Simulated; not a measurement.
Reaction: SiH4 (silane, SMILES [SiH4]) → SiH4 (parent SMILES [SiH4], triplet)
Each species at its own B3LYP-D3(BJ)/def2-TZVP minimum. The singlet is tetrahedral (Td). The triplet is square-pyramidal (C4v) and only a local minimum, lying above dissociation to SiH3 + H; the gap refers to this structure.

Total energies in hartree. UHF or UKS for unpaired electrons; spin-orbit terms are left out. Cores are frozen in correlated methods. No relativity. The UHF reference of H4Si (parent SMILES [SiH4], triplet) is spin-contaminated (<S^2> up to 0.04 over the pure value in the sets run). The spin of H4Si (parent SMILES [SiH4], triplet) was assumed, and the state is the lowest solution found for it.

```csv
species,HF/cc-pV(T+d)Z,CCSD(T)/cc-pV(T+d)Z,HF/cc-pV(Q+d)Z,CCSD(T)/cc-pV(Q+d)Z,CCSDT(Q)/cc-pV(T+d)Z
"1: SiH4 (silane, SMILES [SiH4])",-291.26356,-291.44012,-291.26757,-291.45224,-291.44094
"2: SiH4 (parent SMILES [SiH4], triplet)",-291.09151,-291.26796,-291.09532,-291.27991,-291.26948
```

**Question.** Work out the adiabatic triplet-singlet gap (0 K, harmonic B3LYP-D3(BJ) zero-point energies) in kcal/mol: take Hartree-Fock from cc-pV(Q+d)Z, extrapolate the CCSD(T) correlation energy as X^-3 (X = 3, 4), and add CCSDT(Q) - CCSD(T) in cc-pV(T+d)Z. The further terms named in the bracket sum to -0.00917 hartree. 1 hartree = 627.51 kcal/mol.

**Answer.** 
Species 1: correlation (64·(-0.18467) - 27·(-0.17656))/37 = -0.19059; step -0.00082; E1 = -291.26757 + (-0.19059) + (-0.00082) = -291.45898
Species 2: correlation (64·(-0.18459) - 27·(-0.17645))/37 = -0.19053; step -0.00152; E2 = -291.09532 + (-0.19053) + (-0.00152) = -291.28737
-1·E1 +1·E2 -0.00917 = 0.16244 hartree = 101.9 kcal/mol.
